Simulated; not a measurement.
## Antifluorite Na2Se

These are PBE0+SOC (PAW) values and carry that method's errors.

Run with plane-wave cutoff 460 eV, 6×6×6 k mesh, Fermi–Dirac smearing 0.01 eV, PAW data made under PBE.

Cell (measured lattice):

```cif
data_Na2Se
_chemical_formula_sum 'Na2 Se1'
_space_group_name_H-M_alt 'P 1'
_space_group_IT_number 1
_cell_length_a 4.82473
_cell_length_b 4.82473
_cell_length_c 4.82473
_cell_angle_alpha 60.000
_cell_angle_beta 60.000
_cell_angle_gamma 60.000
loop_
_space_group_symop_operation_xyz
  'x, y, z'
loop_
_atom_site_label
_atom_site_type_symbol
_atom_site_fract_x
_atom_site_fract_y
_atom_site_fract_z
_atom_site_occupancy
Na1 Na 0.25000 0.25000 0.25000 1
Na2 Na 0.75000 0.75000 0.75000 1
Se1 Se 0.00000 0.00000 0.00000 1
```

```
Item                                     Value
--------  ------------------------------------
band gap  3.46 eV (on the SCF k mesh) (direct)
```

Note: cell and atoms aren't relaxed at this level (pressure -0.3 GPa).

Computed values are for the static lattice.
